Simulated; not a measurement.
# singlet CH5N at 6 levels

Wanted: a comparison of 6 runs (HF/STO-3G, B2PLYP/STO-3G, r2SCAN/STO-3G, RPA@PBE/STO-3G, CCSDT/STO-3G, CCSD/STO-3G) of singlet CH5N. 

Program for the calculation: unnamed code.

3 further runs of the same task are left out: 3 set aside as unsound or not needed.

## Step 1: Starting point

CH5N has 7 atoms, charge 0, and is taken as a singlet. SMILES of the parent species: `C[NH2+]`. Geometry: relaxed at GFN2-xTB. That shape belongs to the parent species and isn't relaxed for this state.

Bond lengths: C1–N2 1.371 Å, C1–H3 1.120 Å, C1–H4 1.097 Å, C1–H5 1.101 Å, N2–H6 1.016 Å, N2–H7 1.015 Å. Angles: C1–N2–H6 121.4°, C1–N2–H7 121.3°, N2–C1–H3 112.0°, N2–C1–H4 112.3°, N2–C1–H5 112.0°, H6–N2–H7 117.3°, H3–C1–H4 104.0°, H3–C1–H5 101.6°, H4–C1–H5 114.2°.

## Step 2: A single-point energy at HF/STO-3G (run 1)

File run.yaml:

```yaml
crystal:
  periodic: [false, false, false]
  atoms:
    - symbol: C
      position_ang: [-0.462560, -0.138660, -0.285360]
    - symbol: N
      position_ang: [0.692050, 0.225590, 0.358220]
    - symbol: H
      position_ang: [-1.108030, -0.795050, 0.352270]
    - symbol: H
      position_ang: [-0.268480, -0.745380, -1.178410]
    - symbol: H
      position_ang: [-1.126230, 0.722360, -0.460410]
    - symbol: H
      position_ang: [1.556910, -0.290290, 0.225630]
    - symbol: H
      position_ang: [0.716330, 1.021440, 0.988060]
basis:
  gaussian:
    orbitals: STO-3G
accuracy: high
hamiltonian:
  xc: hf
```

Run with:

```console
$ dft run run.yaml --threads 1 --pin off --max-ram 2610MiB --events-out events.jsonl --progress --plain --runs-dir runs
```

Standard output:

```text
Warning: RAYON_NUM_THREADS=1 ignored (pool sized by the plan → 1); use --threads N
Functional definition: HF
  name "HF"
  exchange = exact_x
  correlation = 0
254 factors; integrals over basis functions are off by at most 7.9e-9 eV
mean field evaluation 1: about -2557.3773 eV, gradient 1.3e1 eV
mean field evaluation 2: about -2557.4931 eV, gradient 1.3e1 eV
mean field evaluation 4: about -2558.0355 eV, gradient 6.2e-1 eV
mean field evaluation 8: about -2558.0367 eV, gradient 6.3e-7 eV
mean field -2558.03672845 eV, -94.0061158711 hartree, gradient 5.1e-8 eV, S^2 0.000000; 0 other end points of the search recorded, 0 dependent functions left out
reference -2558.03672845 eV, -94.0061158711 hartree; 9, 9 occupied and 6, 6 virtual orbitals, 254 factors
Total energy: -2558.03672845 eV, -94.0061158711 hartree
```

Wall time 0.08 s (1 thread of Arm Neoverse V1, shared host).

## Step 3: A single-point energy at B2PLYP/STO-3G (run 2)

File molecule.yaml:

```yaml
crystal:
  periodic: [false, false, false]
  atoms:
    - symbol: C
      position_ang: [-0.462560, -0.138660, -0.285360]
    - symbol: "N"
      position_ang: [0.692050, 0.225590, 0.358220]
    - symbol: H
      position_ang: [-1.108030, -0.795050, 0.352270]
    - symbol: H
      position_ang: [-0.268480, -0.745380, -1.178410]
    - symbol: H
      position_ang: [-1.126230, 0.722360, -0.460410]
    - symbol: H
      position_ang: [1.556910, -0.290290, 0.225630]
    - symbol: H
      position_ang: [0.716330, 1.021440, 0.988060]
basis:
  gaussian: {orbitals: STO-3G}
hamiltonian: {xc: {name: B2PLYP}}
accuracy: high
correlation: {frozen_orbitals: {C: 1, H: 0, "N": 1}}
```

Run with:

```console
$ dft run molecule.yaml --threads 1 --pin off --max-ram 2610MiB --events-out events.jsonl --progress --plain --runs-dir runs
```

Standard output:

```text
Warning: RAYON_NUM_THREADS=1 ignored (pool sized by the plan → 1); use --threads N
Functional definition: B2PLYP
  name "B2PLYP"
  parameter a = 0.53
  parameter c = 0.27
  exchange = (1 - a)*b88_x + a*exact_x
  correlation = (1 - c)*lyp_c + c*(mp2_os + mp2_ss)
254 factors; integrals over basis functions are off by at most 7.9e-9 eV
mean field evaluation 1: about -2568.4033 eV, gradient 1.3e1 eV
mean field evaluation 2: about -2568.4383 eV, gradient 1.3e1 eV
mean field evaluation 4: about -2568.9107 eV, gradient 3.5e-1 eV
mean field evaluation 8: about -2568.9109 eV, gradient 1.0e-3 eV
mean field evaluation 16: about -2568.9109 eV, gradient 9.6e-9 eV
mean field -2568.91090703 eV, -94.4057345631 hartree, gradient 9.6e-9 eV, S^2 0.000000; 0 other end points of the search recorded, 0 dependent functions left out
2 core orbitals not correlated: weight in the atoms' cores, before any rotation towards them, 1.000 or more for the frozen orbitals, at most 0.000 for the correlated occupied ones
reference -2568.91092476 eV, -94.4057352147 hartree; 7, 7 occupied and 6, 6 virtual orbitals, 254 factors
second order -3.20273718 eV of doubles, -0.00000000 eV of singles
Total energy: -2569.77566380 eV, -94.4375137883 hartree
```

Wall time 1.2 s (1 thread of Arm Neoverse V1, shared host); peak memory 0.094 GiB.

Runs 3 to 5 aren't shown in full; the table further down has their settings and results.

## Step 4: A single-point energy at CCSD/STO-3G (run 6)

File in.yaml:

```yaml
crystal:
  periodic: [false, false, false]
  atoms:
    - {symbol: C, position_ang: [-0.462560, -0.138660, -0.285360]}
    - {symbol: N, position_ang: [0.692050, 0.225590, 0.358220]}
    - {symbol: H, position_ang: [-1.108030, -0.795050, 0.352270]}
    - {symbol: H, position_ang: [-0.268480, -0.745380, -1.178410]}
    - {symbol: H, position_ang: [-1.126230, 0.722360, -0.460410]}
    - {symbol: H, position_ang: [1.556910, -0.290290, 0.225630]}
    - {symbol: H, position_ang: [0.716330, 1.021440, 0.988060]}
basis:
  gaussian: {orbitals: STO-3G}
magnetization: {spin_polarized: false}
correlation: {method: ccsd, frozen_orbitals: {C: 1, H: 0, "N": 1}}
accuracy: high
scf: {omitted_lower_state_checks: [cluster_reference, increment]}
```

Run with:

```console
$ dft run in.yaml --threads 1 --pin off --max-ram 2610MiB --events-out events.jsonl --progress --plain --runs-dir runs
```

Standard output:

```text
Warning: RAYON_NUM_THREADS=1 ignored (pool sized by the plan → 1); use --threads N
[... 4 set-up lines as earlier in the session ...]
these checks for a lower state are left out or cut short: cluster_reference, increment
254 factors; integrals over basis functions are off by at most 7.9e-9 eV
mean field evaluation 1: about -2557.3773 eV, gradient 1.3e1 eV
mean field evaluation 2: about -2557.4931 eV, gradient 1.3e1 eV
mean field evaluation 4: about -2558.0355 eV, gradient 6.2e-1 eV
mean field evaluation 8: about -2558.0367 eV, gradient 6.3e-7 eV
mean field -2558.03672845 eV, -94.0061158711 hartree, gradient 5.1e-8 eV, S^2 0.000000; 0 other end points of the search recorded, 0 dependent functions left out
2 core orbitals not correlated: weight in the atoms' cores, before any rotation towards them, 1.000 or more for the frozen orbitals, at most 0.000 for the correlated occupied ones
reference -2558.03672845 eV, -94.0061158711 hartree; 7, 7 occupied and 6, 6 virtual orbitals, 254 factors
second order -2.56626964 eV of doubles, -0.00000000 eV of singles
cycle   1  -3.17044850 eV  change   -6.0e-1 eV  update   5.3e-2
cycle   2  -3.44498050 eV  change   -2.7e-1 eV  update   1.9e-2
cycle   3  -3.45663894 eV  change   -1.2e-2 eV  update   2.8e-3
cycle   4  -3.45794013 eV  change   -1.3e-3 eV  update   8.1e-4
cycle   5  -3.45808858 eV  change   -1.5e-4 eV  update   2.0e-4
cycle   6  -3.45808007 eV  change    8.5e-6 eV  update   2.3e-5
cycle   7  -3.45808004 eV  change    3.4e-8 eV  update   7.0e-6
cycle   8  -3.45808358 eV  change   -3.5e-6 eV  update   1.9e-6
cycle   9  -3.45808298 eV  change    5.9e-7 eV  update   4.8e-7
cycle  10  -3.45808302 eV  change   -3.9e-8 eV  update   1.4e-7
cycle  11  -3.45808298 eV  change    4.8e-8 eV  update   4.8e-8
cycle  12  -3.45808301 eV  change   -3.6e-8 eV  update   1.8e-8
cycle  13  -3.45808291 eV  change    1.0e-7 eV  update   5.4e-8
cycle  14  -3.45808287 eV  change    4.6e-8 eV  update   1.8e-8
cycle  15  -3.45808286 eV  change    9.1e-9 eV  update   3.9e-9
cycle  16  -3.45808285 eV  change    2.5e-9 eV  update   1.0e-9
cycle  17  -3.45808285 eV  change   1.9e-10 eV  update  1.9e-10
Total energy: -2561.49481131 eV, -94.1331980720 hartree
Checks for a lower state left out: cluster_reference, increment
```

Run time: 0.12 s. Hardware: 1 thread of Arm Neoverse V1, shared host.

## Step 5: The series

```csv
run,level,frozen core orbitals,energy (Eh),wall time
1,HF/STO-3G,–,-94.006116,0.08 s
2,B2PLYP/STO-3G,2,-94.437514,1.2 s
3,r2SCAN/STO-3G,–,-94.559430,2 s
4,RPA@PBE/STO-3G,2,-94.201993,1.4 s
5,CCSDT/STO-3G,2,-94.134187,0.24 s
6,CCSD/STO-3G,2,-94.133198,0.12 s
```

## Step 6: What came out

| quantity | value |
| --- | --- |
| run 6: total energy | -94.13320 Eh |
| run 6: correlation energy (2 core orbitals frozen) | -127.1 mEh |
| run 6: T1 diagnostic | 0.004 |

What this shows: Below the HF energy at the same shape and in the same basis (STO-3G): CCSDT -128.1 mEh; CCSD -127.1 mEh. Totals of different functionals can't be ranked against each other. In runs 1, 2, 3, 4, 5, 6 the basis is minimal, so the values are rough. All runs together took 5.2 s, the longest 2 s.
